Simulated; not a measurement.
Input file:

```yaml
crystal:
  periodic: [false, false, false]
  atoms:
    - {symbol: Ga, position_ang: [-0.004090, -0.112019, 1.458563]}
    - {symbol: Ga, position_ang: [-0.004923, 0.175693, -0.883607]}
    - {symbol: O, position_ang: [0.043041, -0.332588, -2.671893]}
    - {symbol: H, position_ang: [-0.059736, 0.874725, 2.640101]}
basis:
  gaussian: {orbitals: STO-3G}
magnetization: {spin_polarized: true, initial_magnetization: 9}
correlation: {method: mp2, electrons: outside_noble_gas}
accuracy: high
```

```sh
$ dft run in.yaml --threads 1 --pin off --events-out ev --progress --plain --max-ram 2393MiB
```

What does the program do with this input?

Converged. The settings were drawn as a stress test.
```
590 factors; integrals over basis functions are off by at most 3.1e-8 eV
mean field evaluation 1: about -105450.2822 eV, gradient 2.2e1 eV
mean field evaluation 2: about -105450.4097 eV, gradient 2.2e1 eV
mean field evaluation 4: about -105464.0337 eV, gradient 2.1e1 eV
mean field evaluation 8: about -105477.2314 eV, gradient 3.7e0 eV
mean field evaluation 16: about -105477.4830 eV, gradient 7.3e-2 eV
mean field evaluation 32: about -105477.9182 eV, gradient 2.6e-2 eV
mean field evaluation 64: about -105477.9183 eV, gradient 2.2e-4 eV
mean field evaluation 96: about -105477.9027 eV, gradient 1.9e-1 eV
mean field evaluation 128: about -105477.7820 eV, gradient 2.1e0 eV
mean field evaluation 160: about -105477.9182 eV, gradient 2.7e-4 eV
mean field evaluation 192: about -105477.3481 eV, gradient 7.3e-2 eV
mean field evaluation 224: about -105477.9182 eV, gradient 1.3e-4 eV
mean field evaluation 256: about -105477.9180 eV, gradient 3.4e-2 eV
mean field -105477.91832707 eV, -3876.2420030188 hartree, gradient 2.4e-8 eV, S^2 24.760956; 12 other end points of the search recorded, 0 dependent functions left out
29 core orbitals not correlated, not the lowest: weight in the atoms' cores, before any rotation towards them, 0.009 or more for the frozen orbitals, at most 0.068 for the correlated occupied ones
reference -105477.91832707 eV, -3876.2420030188 hartree; 11, 2 occupied and 2, 11 virtual orbitals, 590 factors
second order -0.07817028 eV of doubles, -0.00000000 eV of singles
Total energy: -105477.99649735 eV, -3876.2448757236 hartree
```

Run time: the MP2/STO-3G run behind this (4 atoms in its input) took 22 s on one thread of Arm Neoverse V1. The host was shared with other jobs. The program was a development build.
